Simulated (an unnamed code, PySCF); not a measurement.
Molecule: sum formula SiNH2F2, net charge 0, doublet state. It need not be the lowest isomer of its formula. 
Structure (B3LYP-D3(BJ)/def2-TZVP (unnamed code) minimum search):
```xyz
6

N     -1.5164    -0.0239     0.3406
Si     0.0543    -0.2448    -0.2994
F      0.9812    -0.7635     0.8992
F      0.5745     1.1935    -0.7745
H     -1.9435    -0.7639     0.8786
H     -2.2038     0.4886    -0.1926
```
Charge 0, spin multiplicity 2.


Wanted: enthalpy of formation at 298 K (from the atomisation energy, B3LYP-D3(BJ)/def2-TZVP harmonic zero-point and thermal terms from PySCF, and the atoms' enthalpies of formation in the G2/97 table, which holds older values for B and Si; no spin-orbit terms, and no core term in the frozen-core levels), in eV. Valence correlation only, unless marked. UHF or UKS for open shells. Spin-orbit coupling is left out. Non-relativistic unless marked X2C. The coupled-cluster limit lacks core correlation, which all-electron functionals hold. CBS marks a two-point X^-3 extrapolation of the correlation energy; Hartree-Fock from the larger set.

```tsv
level	program	enthalpy of formation at 298 K (eV)
HF/cc-pV(Q+d)Z	unnamed code	-0.37
PBE-D4/def2-TZVPD	unnamed code + dftd4	-7.72
```

Task: Predict the CCSD(T)/CBS(aug-cc-pV(T+d)Z,aug-cc-pV(Q+d)Z) result (unnamed code).

Result: -7.39 eV
